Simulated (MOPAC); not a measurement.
# PM6-D3H4 run of C3H8O (SMILES CCOC)

What is the vertical ionisation energy of C3H8O at PM6-D3H4? 

The calculation is run with MOPAC 23.2.5.

1 further run of the same task is left out (set aside as unsound or not needed).

### 1 The system as given

C3H8O has 12 atoms, charge 0, and is taken as a singlet. As SMILES, `CCOC`. Geometry: optimised at PM6-D3H4. This is one conformer, not always the lowest.

Bond lengths: C1–C2 1.523 Å, C2–O3 1.452 Å, O3–C4 1.438 Å, C1–H5 1.115 Å, C1–H6 1.115 Å, C1–H7 1.110 Å, C2–H8 1.111 Å, C2–H9 1.111 Å, C4–H10 1.113 Å, C4–H11 1.109 Å, C4–H12 1.109 Å. Some angles: C1–C2–O3 103.6°, C2–O3–C4 114.0°, C1–C2–H8 111.9°, C1–C2–H9 111.9°, O3–C2–H8 108.4°, O3–C2–H9 108.4°, C2–C1–H5 109.6°, C2–C1–H6 109.5°, C2–C1–H7 110.3°, O3–C4–H10 101.3°.

### 2 Vibrational wavenumbers at PM6-D3H4

File calc.mop:

```
PM6-D3H4 FORCE THERMO(298,398,100) AUX(PRECISION=6) T=10M THREADS=1
C3H8O frequencies
CCOC
C -1.539730 1 0.528831 1 0.729566 1
C -0.464332 1 -0.386878 1 0.159570 1
O 0.608122 1 0.526113 1 -0.194946 1
C 1.760905 1 -0.117590 1 -0.764890 1
H -1.841936 1 1.274982 1 -0.042082 1
H -1.129893 1 1.085782 1 1.604465 1
H -2.423813 1 -0.065000 1 1.043634 1
H -0.805757 1 -0.903357 1 -0.763391 1
H -0.081303 1 -1.100588 1 0.920563 1
H 2.427828 1 0.754457 1 -0.948826 1
H 2.200782 1 -0.820354 1 -0.028296 1
H 1.478899 1 -0.623186 1 -1.710821 1
```

Launch:

```
$ mopac calc.mop
```

calc.out:

```text
MOPAC v23.2.5
PM6-D3H4 CALCULATION RESULTS
[...]
           Empirical Formula: C3 H8 O  =    12 atoms
      MOLECULAR POINT GROUP   :   Cs
[...]
 DIPOLE           X         Y         Z       TOTAL
 POINT-CHG.     1.131    -1.404     0.002     1.803
 HYBRID        -0.108     0.103    -0.000     0.149
 SUM            1.023    -1.301     0.002     1.655
          GRADIENT NORM =   0.00974
[...]
          ZERO POINT ENERGY      61.761 KCAL/MOL
[...]
 FREQUENCY            56.27         C  1 -- C  2         +15.4% (816.1%)      0.0%
[...]
 FREQUENCY           103.92         C  1 -- H  7         +29.4% (548.2%)      0.0%
[...]
 FREQUENCY          2677.41         C  1 -- H  7         +65.2% ( 83.7%)     99.6%
[...]
 FREQUENCY          2747.32         C  2 -- H  8         +49.3% ( 68.2%)     97.9%
[...]
 FREQUENCY          2824.05         C  4 -- H 10         +39.0% ( 58.7%)     98.3%
[...]
 FREQUENCY          2852.62         C  1 -- H  5         +33.4% ( 54.3%)     97.6%
[...]
   TEMP. (K)   PARTITION FUNCTION   H.O.F.    ENTHALPY  HEAT CAPACITY ENTROPY
                                   KCAL/MOL   CAL/MOLE    CAL/K/MOL  CAL/K/MOL
 298.00  VIB.     0.3229D+02                  2025.4401    12.7839    13.7016
         ROT.     0.4228D+05                   888.2803     2.9808    24.1487
         INT.     0.1365D+07                  2913.7204    15.7647    37.8502
         TRA.     0.4504D+27                  1480.4672     4.9680    38.1978
         TOT.                      -41.184    4394.1876    20.7327    76.0481
 298.00  VIB.     0.3229D+02                  2025.4401    12.7839    13.7016
         ROT.     0.4228D+05                   888.2803     2.9808    24.1487
[...]
           FORCE CONSTANT IN CARTESIAN COORDINATES (Millidynes/A)
    ATOM   CHEMICAL       X               Y               Z
   NUMBER   SYMBOL  FORCE CONSTANT  FORCE CONSTANT  FORCE CONSTANT
      1       C        7.163073        6.447153        6.192998
      2       C        7.581305        6.562424        6.364223
      3       O        6.608452        6.106401        0.890753
      4       C        6.610791        6.516892        6.012174
      5       H        1.130976        1.428562        2.952350
      6       H        1.132409        1.428241        2.951237
      7       H        1.154645        3.745215        0.606967
      8       H        1.238534        1.370851        2.972231
      9       H        1.236982        1.371126        2.973507
     10       H        0.760035        4.154337        0.613783
[...]
 * JOB ENDED NORMALLY *
[...]
```

It took 0.16 s on 1 thread of Arm Neoverse N1, shared host.

### 3 The doublet cation: the energy at PM6-D3H4

File input.mop:

```
DISP 1SCF CHARGE=1 PM6-D3H4 AUX(PRECISION=6) T=10M THREADS=1


C     -1.539730 +1     0.528831 +1     0.729566 +1
C     -0.464332 +1    -0.386878 +1     0.159570 +1
O      0.608122 +1     0.526113 +1    -0.194946 +1
C      1.760905 +1    -0.117590 +1    -0.764890 +1
H     -1.841936 +1     1.274982 +1    -0.042082 +1
H     -1.129893 +1     1.085782 +1     1.604465 +1
H     -2.423813 +1    -0.065000 +1     1.043634 +1
H     -0.805757 +1    -0.903357 +1    -0.763391 +1
H     -0.081303 +1    -1.100588 +1     0.920563 +1
H      2.427828 +1     0.754457 +1    -0.948826 +1
H      2.200782 +1    -0.820354 +1    -0.028296 +1
H      1.478899 +1    -0.623186 +1    -1.710821 +1
```

Launch:

```
$ mopac input.mop
```

input.out, shortened:

```text
MOPAC v23.2.5
PM6-D3H4 CALCULATION RESULTS
[...]
           Empirical Formula: C3 H8 O  =    12 atoms
      MOLECULAR POINT GROUP   :   Cs
[...]
     SCF FIELD WAS ACHIEVED
[...]
                              SUM =        169.51202 KCAL/MOL = FINAL HEAT OF FORMATION
          TOTAL ENERGY            =       -758.68682 EV
          ELECTRONIC ENERGY       =      -2591.61818 EV
          CORE-CORE REPULSION     =       1832.93136 EV
          COSMO AREA              =        109.08 SQUARE ANGSTROMS
          COSMO VOLUME            =         91.90 CUBIC ANGSTROMS
          IONIZATION POTENTIAL    =         17.556857 EV
          ALPHA SOMO LUMO (EV)    =        -17.557 -5.666
          BETA  SOMO LUMO (EV)    =        -17.605 -8.612
          NO. OF ALPHA ELECTRONS  =         13
          NO. OF BETA  ELECTRONS  =         12
          MOLECULAR WEIGHT        =         60.0956         POINT GROUP:  Cs
[...]
                             CARTESIAN COORDINATES
   1    C       -1.539730000     0.528831000     0.729566000
[...]
              NET ATOMIC CHARGES AND DIPOLE CONTRIBUTIONS
  ATOM NO.   TYPE          CHARGE      No. of ELECS.   s-Pop       p-Pop
    1          C          -0.482872        4.4829     1.09945     3.38342
    2          C          -0.150260        4.1503     1.14355     3.00671
    3          O           0.241992        5.7580     1.89377     3.86424
    4          C          -0.359285        4.3593     1.14464     3.21465
    5          H           0.195979        0.8040     0.80402
    6          H           0.195948        0.8041     0.80405
    7          H           0.217326        0.7827     0.78267
    8          H           0.217064        0.7829     0.78294
    9          H           0.216997        0.7830     0.78300
   10          H           0.233311        0.7667     0.76669
   11          H           0.236865        0.7631     0.76313
   12          H           0.236936        0.7631     0.76306
 DIPOLE           X         Y         Z       TOTAL
 POINT-CHG.     1.700    -1.529    -0.909     2.460
 HYBRID         0.121     0.076    -0.043     0.149
 SUM            1.820    -1.453    -0.952     2.516
[...]
                    (S**2)  =    0.772316
[...]
 * JOB ENDED NORMALLY *
[...]
```

Wall time 0.04 s (1 thread of Arm Neoverse N1, shared host).

### 4 What came out

At PM6-D3H4:

```
                                          quantity           value
                run 2, PM6-D3H4: heat of formation  -41.2 kcal/mol
       run 2, PM6-D3H4: lowest harmonic wavenumber         56 cm⁻¹
      run 2, PM6-D3H4: highest harmonic wavenumber       2853 cm⁻¹
                run 2, PM6-D3H4: zero-point energy    258.4 kJ/mol
                      doublet cation: total energy    -27.88123 Eh
        doublet cation: HOMO energy (over α and β)       -17.56 eV
        doublet cation: LUMO energy (over α and β)        -8.61 eV
                 doublet cation: dispersion energy    -2.81 kJ/mol
                 doublet cation: heat of formation  169.5 kcal/mol
                              doublet cation: ⟨S²⟩           0.772
vertical ionisation energy (to the doublet cation)        9.137 eV
```

In words: Removing an electron at fixed nuclei costs 9.14 eV (211 kcal/mol). All 30 modes (run 2, PM6-D3H4) are real, so the shape is a minimum at this level.
